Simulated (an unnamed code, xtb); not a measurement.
**Two isomers of C4H8S**

We compare I, `C1CCSC1`, a singlet, with II, `C[C@@H]1S[C@@H]1C`, a singlet. Both are isolated molecules in the gas phase, relaxed with PBE0-D3(BJ)/def2-SVP; the shapes shown needn't be the lowest conformers.

I (Å):

```xyz
13

C    -2.2492   -0.7003    0.6778
C    -0.8899   -0.1524    1.0932
C     0.1517   -1.0739    0.4720
C    -2.1817   -0.9190   -0.8281
S    -0.4915   -1.5331   -1.1814
H    -2.4307   -1.6627    1.1848
H    -3.0755   -0.0236    0.9480
H    -0.7753   -0.0978    2.1875
H    -0.7657    0.8690    0.6962
H     0.2880   -1.9859    1.0745
H     1.1325   -0.5904    0.3567
H    -2.3477    0.0219   -1.3761
H    -2.9158   -1.6561   -1.1839
```

II (Å):

```xyz
13

C     0.2990   -1.4611    0.5875
C    -0.7070   -0.4182    0.1860
C    -2.0298   -0.7642   -0.3944
C    -2.4663   -2.1843   -0.6257
S    -2.1154   -0.0718    1.2887
H    -0.1811   -2.3322    1.0522
H     0.8710   -1.8014   -0.2922
H     1.0142   -1.0469    1.3130
H    -0.2572    0.4993   -0.2140
H    -2.3958   -0.0601   -1.1523
H    -2.0481   -2.5651   -1.5728
H    -2.1470   -2.8463    0.1899
H    -3.5622   -2.2439   -0.6949
```

Which of the two would you expect CCSD(T)/def2-SVP + ΔMP2/def2-TZVPP electronic energies to favour?

Structure I; the calculation gives E(II) − E(I) = +0.502 eV.

The same difference at several levels:

```csv
level,geometry,E(II) − E(I) (eV),departure from the last row (eV),"job, with rough time for the two"
GFN2-xTB,GFN2-xTB,+0.524,+0.022,optimisation
HF/STO-3G,GFN2-xTB,+1.486,+0.984,"single point, 0.64 s"
r2SCAN-D4/def2-SVP,GFN2-xTB,+0.449,−0.053,"single point, 4.5 s"
PBE0-D3(BJ)/def2-SVP,PBE0-D3(BJ)/def2-SVP,+0.492,−0.010,"optimisation, 29 s"
HF/def2-SVP,PBE0-D3(BJ)/def2-SVP,+0.512,+0.010,part of the CCSD(T) run
MP2/def2-SVP,PBE0-D3(BJ)/def2-SVP,+0.426,−0.076,part of the CCSD(T) run
CCSD(T)/def2-SVP,PBE0-D3(BJ)/def2-SVP,+0.467,−0.036,single point
CCSD(T)/def2-SVP + ΔMP2/def2-TZVPP,PBE0-D3(BJ)/def2-SVP,+0.502,,"single point, 42 s"
```

As drawn, both hold the same kinds of bond in the same numbers. Structure I has 0 methyl groups, II 2. Structure I has a 5-membered ring, II a 3-membered ring.

None of the levels shown reverses the order. The largest departure from CCSD(T)/def2-SVP + ΔMP2/def2-TZVPP is that of HF/STO-3G, 0.984 eV. The last row adds to CCSD(T) the change of the MP2 difference between the two basis sets, here +0.036 eV.

With thermal terms from frequencies at re-optimised GFN2-xTB minima (ideal gas, soft modes damped towards free rotors, one conformer each, 298.15 K, 1 atm): the zero-point term adds −0.064 eV; ΔH is +0.469 and ΔG +0.392 eV.

The correlated steps freeze 9 core orbitals. Mirror images aren't counted in ΔG. Run with the unnamed code, xtb 6.7.1; the last row on 2 threads of Intel(R) Xeon(R) Processor @ 2.70GHz on a shared host.
